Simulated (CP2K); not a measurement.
# CH5AlO (SMILES [CH3][AlH][OH]): B3LYP/6-31G(d) (spherical functions), part 2 of 2

CP2K 2026.2.

**3. The distorted shape, same level**

Contents of job.inp:

```
&GLOBAL
    PROJECT_NAME job
    RUN_TYPE ENERGY
    PRINT_LEVEL MEDIUM
&END

&FORCE_EVAL
    METHOD QUICKSTEP
    &DFT
        BASIS_SET_FILE_NAME ./6_31gs.basis
        POTENTIAL_FILE_NAME POTENTIAL
        &QS
            METHOD GAPW
            EPS_DEFAULT 1.0E-10
        &END
        &MGRID
            CUTOFF 280
            REL_CUTOFF 50
            NGRIDS 4
        &END
        &POISSON
            PERIODIC NONE
            POISSON_SOLVER MULTIPOLE
        &END
        &SCF
            SCF_GUESS ATOMIC
            EPS_SCF 1.0E-07
            MAX_SCF 100
            ADDED_MOS 3
            &DIAGONALIZATION
                ALGORITHM STANDARD
            &END
            &MIXING
                METHOD DIRECT_P_MIXING
                ALPHA 0.4
            &END
        &END
        &XC
            &XC_FUNCTIONAL
                &HYB_GGA_XC_B3LYP
                &END
            &END
            &HF
                FRACTION 0.2
                &SCREENING
                    EPS_SCHWARZ 1.0E-10
                &END
                &MEMORY
                    MAX_MEMORY 1050
                &END
            &END
        &END
        &PRINT
            &MOMENTS
                PERIODIC F
                REFERENCE COM
                MAX_MOMENT 1
            &END
            &MO ON
                ENERGIES T
                OCCUPATION_NUMBERS T
                NDIGITS 6
                &EACH
                    QS_SCF 0
                &END
                ADD_LAST NUMERIC
            &END
            &LOWDIN ON
            &END
            &HIRSHFELD OFF
            &END
            &MO_MOLDEN ON
                NDIGITS 8
            &END
        &END
    &END
    &SUBSYS
        &CELL
            ABC 10.2 11.5 9.2
            PERIODIC NONE
        &END
        &COORD
            C      4.209400     6.876566     4.765800
            Al     5.567000     5.500166     4.596800
            O      5.531900     4.217966     5.713500
            H      4.730130     7.994734     5.019035
            H      3.495900     6.649766     5.561000
            H      3.651600     6.999366     3.831900
            H      6.704100     5.499866     3.486500
            H      6.168500     3.505267     5.696200
        &END
        &KIND C
            BASIS_SET 6-31Gs
            POTENTIAL ALL
            LEBEDEV_GRID 194
            RADIAL_GRID 100
        &END
        &KIND Al
            BASIS_SET 6-31Gs
            POTENTIAL ALL
            LEBEDEV_GRID 194
            RADIAL_GRID 100
        &END
        &KIND O
            BASIS_SET 6-31Gs
            POTENTIAL ALL
            LEBEDEV_GRID 194
            RADIAL_GRID 100
        &END
        &KIND H
            BASIS_SET 6-31Gs
            POTENTIAL ALL
            LEBEDEV_GRID 194
            RADIAL_GRID 100
        &END
    &END
&END
```

Command:

```console
$ OMP_NUM_THREADS=1 cp2k.psmp -i job.inp -o job.out
```

Standard output:

```text
CP2K| version string:                                       CP2K version 2026.2
 CP2K| Input file name                                                   job.inp

 GLOBAL| Basis set file name                                      ./6_31gs.basis
 GLOBAL| Potential file name                                           POTENTIAL
 GLOBAL| Coordinate file name                                      __STD_INPUT__
 GLOBAL| Method name                                                        CP2K
 GLOBAL| Project name                                                        job
 GLOBAL| Run type                                                         ENERGY
 GLOBAL| FFT library                                                       FFTW3
 GLOBAL| Diagonalization library                                       ScaLAPACK
 GLOBAL| Global print level                                               MEDIUM
 GLOBAL| Total number of message passing processes                             1
 GLOBAL| Number of threads for this process                                    1
 GLOBAL| CPU model name                                                  UNKNOWN

 CELL| Volume [angstrom^3]:                                          1079.160000
 CELL| Vector a [angstrom]:      10.200     0.000     0.000   |a| =    10.200000
 CELL| Vector b [angstrom]:       0.000    11.500     0.000   |b| =    11.500000
 CELL| Vector c [angstrom]:       0.000     0.000     9.200   |c| =     9.200000
 CELL| Angle (b,c), alpha [degree]:                                    90.000000
 CELL| Angle (a,c), beta  [degree]:                                    90.000000
 CELL| Angle (a,b), gamma [degree]:                                    90.000000
 CELL| Numerically orthorhombic:                                             YES
 CELL| Periodicity                                                          NONE

 GENERATE|  Preliminary Number of Bonds generated:                             0
 GENERATE|  Achieved consistency in connectivity generation.

 PW_GRID| Information for grid number                                          1
 PW_GRID| Cutoff [a.u.]                                                     24.1
 PW_GRID| spherical cutoff:                                                   NO
 PW_GRID|   Bounds   1              0      49                Points:          50
 PW_GRID|   Bounds   2              0      49                Points:          50
 PW_GRID|   Bounds   3              0      49                Points:          50
 PW_GRID| Volume element (a.u.^3)  0.5826E-01     Volume (a.u.^3)      7282.5327
 PW_GRID| Grid span                                                    HALFSPACE

 DFT| Spin restricted Kohn-Sham (RKS) calculation                            RKS
 DFT| Multiplicity                                                             1
 DFT| Number of spin states                                                    1
 DFT| Charge                                                                   0
 DFT| Self-interaction correction (SIC)                                       NO
 DFT| Cutoffs: density                                              1.000000E-10
 DFT|          gradient                                             1.000000E-10
 DFT|          tau                                                  1.000000E-10
 DFT|          cutoff_smoothing_range                               0.000000E+00
 DFT| XC density smoothing                                                  NONE
 DFT| XC derivatives                                                          PW

 FUNCTIONAL| HYB_GGA_XC_B3LYP:
 FUNCTIONAL| {scale=1.000, spin-unpolarized}

[... 248 lines left out ...]
  Step     Update method      Time    Convergence         Total energy    Change
[... 1 line left out ...]
  Decoupling Energy:                                               0.0000519056
[... 2 lines left out ...]
  Decoupling Energy:                                               0.0001138891
[... 1 line left out ...]
  Decoupling Energy:                                               0.0001021732
[... 1 line left out ...]
  Decoupling Energy:                                               0.0001009961
[... 1 line left out ...]
  Decoupling Energy:                                               0.0001009034
[... 1 line left out ...]
  Decoupling Energy:                                               0.0001010554
[... 1 line left out ...]
  Decoupling Energy:                                               0.0001011767
     7 DIIS/Diag.  0.46E-03    1.2     0.00200030      -358.8037455151 -2.98E-03
  Decoupling Energy:                                               0.0001010910
     8 DIIS/Diag.  0.65E-03    1.2     0.00184055      -358.8037451515  3.64E-07
  Decoupling Energy:                                               0.0001012331
     9 DIIS/Diag.  0.36E-03    1.2     0.00072795      -358.8037457621 -6.11E-07
  Decoupling Energy:                                               0.0001011881
    10 DIIS/Diag.  0.25E-04    1.2     0.00003800      -358.8037460382 -2.76E-07
  Decoupling Energy:                                               0.0001011841
    11 DIIS/Diag.  0.78E-05    1.2     0.00000374      -358.8037460390 -7.88E-10
  Decoupling Energy:                                               0.0001011861
    12 DIIS/Diag.  0.67E-05    1.2     0.00000189      -358.8037460390 -1.12E-11
  Decoupling Energy:                                               0.0001011853
    13 DIIS/Diag.  0.92E-06    1.2     0.00000042      -358.8037460390 -1.42E-11
  Decoupling Energy:                                               0.0001011853
    14 DIIS/Diag.  0.24E-06    1.2     0.00000013      -358.8037460390 -3.41E-13
  Decoupling Energy:                                               0.0001011853
    15 DIIS/Diag.  0.12E-06    1.2     0.00000005      -358.8037460390  5.12E-13

  *** SCF run converged in    15 steps ***

  Electronic density on regular grids:        -22.9238276236        9.0761723764
  Core density on regular grids:               32.0000000000        0.0000000000
  Hard and soft densities (Lebedev):          -47.6977534961      -38.6215815380
  Total Rho_soft + Rho1_hard - Rho1_soft      -31.9999995818
  Total charge density (r-space):               0.0000004182
  Total Rho_soft + Rho0_soft (g-space):        -0.0000035999

  Overlap energy of the core charge distribution:               0.00000169603946
  Self energy of the core charge distribution:               -215.01750288523431
  Core Hamiltonian energy:                                   -144.16401118295286
  Hartree energy:                                              63.51297824161708
  Exchange-correlation energy:                                 -9.76632431775888
  Hartree-Fock Exchange energy:                                -6.67044633839976

  GAPW| Exc from hard and soft atomic rho1:                   -18.16128485337814
  GAPW| local Eh = 1 center integrals:                        -28.53715639891745

  Total energy:                                              -358.80374603898485

 MO| EIGENVALUES AND OCCUPATION NUMBERS
 MO|
 MO|  Index      Eigenvalue [a.u.]        Eigenvalue [eV]             Occupation
 MO|      1             -56.021429           -1524.420600               2.000000
 MO|      2             -19.119695            -520.273356               2.000000
 MO|      3             -10.161318            -276.503512               2.000000
[... 15 lines of this table left out ...]
 MO|     19               0.041377               1.125926               0.000000
 MO| Sum:                                                              32.000000
 MO| E(Fermi):           -0.278695 a.u.         -7.583685 eV
 MO| Band gap:            0.261344 a.u.          7.111521 eV

 !-----------------------------------------------------------------------------!
                     Mulliken Population Analysis

 #  Atom  Element  Kind  Atomic population                           Net charge
       1     C        1          6.682247                             -0.682247
       2     Al       2         12.323763                              0.676237
       3     O        3          8.757523                             -0.757523
[... 4 lines of this table left out ...]
       8     H        4          0.581720                              0.418280
 # Total charge                             32.000000                 -0.000000

 !-----------------------------------------------------------------------------!

 LOWDIN POPULATION ANALYSIS

 #  Atom  Element  Kind  Atomic population                           Net charge
       1     C        1          6.587889                             -0.587889
       2     Al       2         12.592716                              0.407284
       3     O        3          8.498930                             -0.498930
[... 4 lines of this table left out ...]
       8     H        4          0.670999                              0.329001
 # Total charge                             32.000000                  0.000000

 ELECTRIC/MAGNETIC MOMENTS
  Reference Point [Bohr]              9.89126311     10.36831770      9.33238460
  Charges
    Electronic=    -32.00000000    Core=    32.00000000    Total=     0.00000000
  Dipoles are based on the traditional operator.
  Dipole moment [Debye]
    X=  0.4874697E+00 Y= -0.2903416E+00 Z= -0.4018843E+00  Total=      0.6952955

 ENERGY| Total FORCE_EVAL ( QS ) energy [hartree]           -358.803746038984855

 MEMORY| Estimated peak process memory [MiB]                                 625

 -------------------------------------------------------------------------------
 ----                             MULTIGRID INFO                            ----
 -------------------------------------------------------------------------------
 count for grid        1:          13349          cutoff [a.u.]          140.00
 count for grid        2:           1615          cutoff [a.u.]           46.67
 count for grid        3:            619          cutoff [a.u.]           15.56
 count for grid        4:             45          cutoff [a.u.]            5.19
 total gridlevel count  :          15628

 -------------------------------------------------------------------------------
 -                                                                             -
 -                                T I M I N G                                  -
 -                                                                             -
 -------------------------------------------------------------------------------
 SUBROUTINE                       CALLS  ASD         SELF TIME        TOTAL TIME
                                MAXIMUM       AVERAGE  MAXIMUM  AVERAGE  MAXIMUM
 CP2K                                 1  1.0    0.014    0.014   20.479   20.479
 qs_energies                          1  2.0    0.000    0.000   20.203   20.203
 scf_env_do_scf                       1  3.0    0.000    0.000   20.078   20.078
 scf_env_do_scf_inner_loop           15  4.0    0.001    0.001   20.078   20.078
 qs_ks_update_qs_env                 15  5.0    0.000    0.000   19.014   19.014
 rebuild_ks_matrix                   15  6.0    0.000    0.000   19.013   19.013
 qs_ks_build_kohn_sham_matrix        15  7.0    0.002    0.002   19.013   19.013
 qs_vxc_create                       15  8.0    0.000    0.000   10.951   10.951
 xc_vxc_pw_create                    15  9.0    0.080    0.080   10.951   10.951
 xc_functional_eval                 255 10.1    0.001    0.001    9.807    9.807
 libxc_lda_eval                     255 11.1    9.804    9.804    9.806    9.806
 xc_rho_set_and_dset_create          15 10.0    0.056    0.056    9.026    9.026
 fft_wrap_pw1pw2                    275 10.3    0.003    0.003    4.722    4.722
 fft_wrap_pw1pw2_140                182 11.7    0.042    0.042    4.577    4.577
 calculate_vxc_atom                  15  8.0    0.241    0.241    3.531    3.531
 -------------------------------------------------------------------------------

 -------------------------------------------------------------------------------
```

Wall time 21 s (1 thread of Arm Neoverse V2, shared host); peak memory 0.61 GiB.

**4. Summary of results**

The summary covers parts 1 to 2.

Level: B3LYP/6-31G* (spherical functions).

| quantity | value |
| --- | --- |
| first shape: total energy | -358.81517 Eh |
| first shape: dipole moment | 0.68 D |
| first shape: HOMO energy | -7.56 eV |
| first shape: LUMO energy | -0.46 eV |
| first shape: HOMO–LUMO gap | 7.10 eV |
| distorted shape: total energy | -358.80375 Eh |
| distorted shape: dipole moment | 0.70 D |
| distorted shape: HOMO energy | -7.58 eV |
| distorted shape: LUMO energy | -0.47 eV |
| distorted shape: HOMO–LUMO gap | 7.11 eV |
| energy change with the C1–H4 bond stretched from 1.095 to 1.259 Å | 0.311 eV |

In words: With the C1–H4 bond stretched from 1.095 to 1.259 Å the energy rises by 0.31 eV (7.2 kcal/mol). The first shape isn't relaxed at this level, so the change isn't measured from a minimum.
